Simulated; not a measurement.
Input (r2SCAN/def2-TZVPD):

Input:
```yaml
crystal:
  periodic: [false, false, false]
  atoms:
    - {symbol: C, position_ang: [0.78795820, 1.54784882, 0.21221775]}
    - {symbol: C, position_ang: [0.28902993, 0.60427555, -0.58651723]}
    - {symbol: C, position_ang: [-0.62032961, -0.41667002, -0.24222137]}
    - {symbol: C, position_ang: [-0.41497079, -1.63558151, 0.34267517]}
    - {symbol: H, position_ang: [1.51309580, 2.29090719, -0.13309180]}
    - {symbol: H, position_ang: [0.52049195, 1.65172282, 1.27959290]}
    - {symbol: H, position_ang: [-1.64428815, -0.23030318, -0.58744657]}
    - {symbol: H, position_ang: [0.57097782, -1.94120393, 0.67658602]}
    - {symbol: H, position_ang: [-1.21040375, -2.37036004, 0.40743355]}
basis:
  gaussian:
    orbitals: def2-TZVPD
hamiltonian:
  xc: {name: r2SCAN}
total_charge: -1
output: {forces: true}
```

Output:

```
WARN dft: RAYON_NUM_THREADS=4 ignored (pool sized by the plan → 4); use --threads N
Functional definition: r2SCAN
integrals: 0.08 GiB planned
951 factors; their error is unknown
mean field: 0.80 GiB planned
mean field evaluation 1: about -4219.8717 eV, gradient 4.9e1 eV
mean field evaluation 2: about -4208.5025 eV, gradient 7.6e1 eV
mean field evaluation 4: about -4225.7432 eV, gradient 1.1e1 eV
mean field evaluation 8: about -4226.0411 eV, gradient 1.4e-1 eV
mean field evaluation 16: about -4226.0111 eV, gradient 7.2e-3 eV
mean field -4226.01109577 eV, -155.3030432762 hartree, gradient 2.2e-5 eV, S^2 0.000000; 0 other end points of the search recorded, 0 dependent functions left out
the calculation of the forces begins
reference -4226.01111198 eV, -155.3030438722 hartree; 15, 15 occupied and 178, 178 virtual orbitals, 951 factors
Total energy: -4226.01111198 eV, -155.3030438722 hartree
Atom 0 at     0.787958     1.547849     0.212218 Å, force     0.085267     0.080102    -0.023287 eV/Å
Atom 1 at     0.289030     0.604276    -0.586517 Å, force    -0.074495    -0.120019    -0.023538 eV/Å
Atom 2 at    -0.620330    -0.416670    -0.242221 Å, force     0.045204     0.137512    -0.042951 eV/Å
Atom 3 at    -0.414971    -1.635582     0.342675 Å, force     0.013819    -0.052299     0.058574 eV/Å
Atom 4 at     1.513096     2.290907    -0.133092 Å, force     0.015833     0.012094    -0.019932 eV/Å
Atom 5 at     0.520492     1.651723     1.279593 Å, force    -0.045111    -0.014759     0.088678 eV/Å
Atom 6 at    -1.644288    -0.230303    -0.587447 Å, force    -0.065595     0.008114    -0.036517 eV/Å
Atom 7 at     0.570978    -1.941204     0.676586 Å, force     0.073994    -0.016177     0.005581 eV/Å
Atom 8 at    -1.210404    -2.370360     0.407434 Å, force    -0.048916    -0.034567    -0.006609 eV/Å
Dipole moment:    -0.207902    -0.120925     0.255977 e Å
```
